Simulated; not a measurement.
C6H10 can be A, `C1C[C@@H]2C[C@@H]2C1`, or B, `CC1CC=CC1`.

Gas-phase electronic energies from the program, PBE0-D4/def2-TZVP geometries. CCSD(T)/CBS is the MP2 limit (def2-TZVPP, def2-QZVPP) plus CCSD(T) − MP2 in def2-TZVPP, frozen cores. DFT in def2-TZVPP. B3LYP here is the variant with VWN-RPA as its local correlation; programs differ in this.

(1) Which is lower in electronic energy at CCSD(T)/CBS, and by how much? (Estimate.)

(2) Give E(B) − E(A) in kcal/mol with CCSD/def2-TZVPP, PBE0-D4, CCSD(T)/def2-SVP, PBE-D4, B2PLYP, B3LYP-D4, B3LYP. (Estimate.)

(3) Does the order hold for the free energy at 298.15 K (harmonic terms from PBE0-D4)? (An estimate is asked.)

Largest T1 diagnostic: 0.010.

## Answers

(1) The program gave: B, by 6.5 kcal/mol.

(2) The program gave: CCSD/def2-TZVPP -6.1, PBE0-D4 -3.0, CCSD(T)/def2-SVP -5.2, PBE-D4 -4.6, B2PLYP -7.3, B3LYP-D4 -8.3, B3LYP -8.5. None reverses the order clearly.

(3) Computed: Yes: G(B) − G(A) = -8.5 kcal/mol.

In def2-TZVPP, CCSD(T) changes the Hartree–Fock value by +2.9 kcal/mol (the triples alone add −0.2 kcal/mol) and MP2 changes it by +5.6 kcal/mol. From r2SCAN to r2SCAN0 (25 % exact exchange), in def2-TZVPP and without D4, E(B) − E(A) moves by +1.5 kcal/mol.

Wall-clock times of runs on species here (16 atoms): CCSD(T)/def2-SVP single point (2 runs), 1.5 to 7 s each; PBE0-D4/def2-TZVP vibrational analysis (2 runs), 90 s to 2.2 min each. They ran on one NVIDIA H100 GPU, with 2 threads of AMD EPYC 7R13. The hosts and some GPUs were shared, and the program was a development build.
